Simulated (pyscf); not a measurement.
HO–SiH₂–O–Nb(Cl)(Cl)(Cl)–Cl (SMILES O[SiH2][O][Nb]([Cl])([Cl])([Cl])[Cl]) + H₂ (SMILES [H][H]) → HO–SiH₃ (SMILES O[SiH3]) + HO–Nb(Cl)(Cl)(Cl)–Cl (SMILES [OH][Nb]([Cl])([Cl])([Cl])[Cl]), a multi-bond step (singlet surface; Nb–O, H–H, O–Si broken, H–O, Nb–O, H–Si formed). PySCF, gas phase, ωB97X-D3(BJ)/def2-SVP geometries. Energies in eV from the separated reactants.

Small-basis levels: PySCF, no dispersion term, spherical d functions. 

In single points BP86/6-31G*+LANL2DZ puts the saddle at 1.84 eV and the reaction energy at +1.21 eV. Should these be trusted to within a few kcal/mol? Compare with ωB97M-D3(BJ)/def2-TZVP.

ωB97M-D3(BJ)/def2-TZVP gives ΔE‡ = 1.90 eV and ΔE = +1.21 eV. BP86/6-31G*+LANL2DZ lies 0.06 eV under it in the barrier and 0.00 eV over it in the reaction energy, so on this step it holds to within 0.13 eV. ωB97M-D3(BJ)/def2-TZVP has limits of its own. On the reactant side the descent ends in an adduct with a Nb–O, Nb–Si contact, 0.15 eV under the separated species and 1.95 eV under the saddle at ωB97X-D3(BJ)/def2-TZVP. On the product side the descent ends in an adduct with a Nb–O contact (not fully relaxed), 0.85 eV under the separated species and 1.34 eV under the saddle at ωB97X-D3(BJ)/def2-TZVP. What is counted as formed (Nb–O) is already present as a longer contact in the reactant adduct; forming that adduct is a step of its own. What is counted as broken (Nb–O) persists as a longer contact in the product adduct; parting that adduct is a step of its own. At ωB97X-D3(BJ)/def2-TZVP the barrier from the zero used here is 1.80 eV. This is the saddle that the search found; another between the same sides may lie lower. In the def2 sets elements past Kr carry core potentials, without spin-orbit coupling.
